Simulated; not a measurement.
C axis length (Å) of solids drawn from the class of elemental solids other than molecular ones, at two levels: PBE (PAW), and PBE-D3(BJ) (plane waves, PAW).

| solid | PBE | PBE-D3(BJ) | shift (%) |
|---|---|---|---|
| double-hcp La | 12.086 | 11.797 | -2.39 |
| hcp Co | 4.032 | 3.996 | -0.89 |
| hcp Sc | 5.165 | 5.074 | -1.76 |
| hcp Cd | 5.800 | 5.481 | -5.50 |
| hcp Be | 3.562 | 3.495 | -1.88 |
| hcp Zn | 5.032 | 4.788 | -4.85 |
| hcp Mg | 5.187 | 5.090 | -1.87 |
| hcp Tl | 5.646 | 5.564 | -1.45 |
| hcp Zr | 5.169 | 5.112 | -1.10 |
| body-centred tetragonal In | 5.035 | 4.946 | -1.77 |

The shifts run from -5.50 % to -0.89 %, with a median of -1.82 %.

Of 10 rows, PBE-D3(BJ) is the larger in 0 and the smaller in 10.

The program's runs of these crystals have no spin polarisation, but for hcp Co.

Density-functional runs with spin start from parallel moments for hcp Co.

Spin–orbit coupling is left out, also for the solids with elements from indium on (double-hcp La, hcp Tl, body-centred tetragonal In); its size isn't shown.

Caveats: the cell is over a tenth larger than the published one: the level's own overestimate first of all, though another phase or state, or a fault of the published cell, is possible (PBE: hcp Tl). The program's density-functional and Hartree–Fock values are scalar-relativistic unless marked +SOC, with PAW data made under PBE.
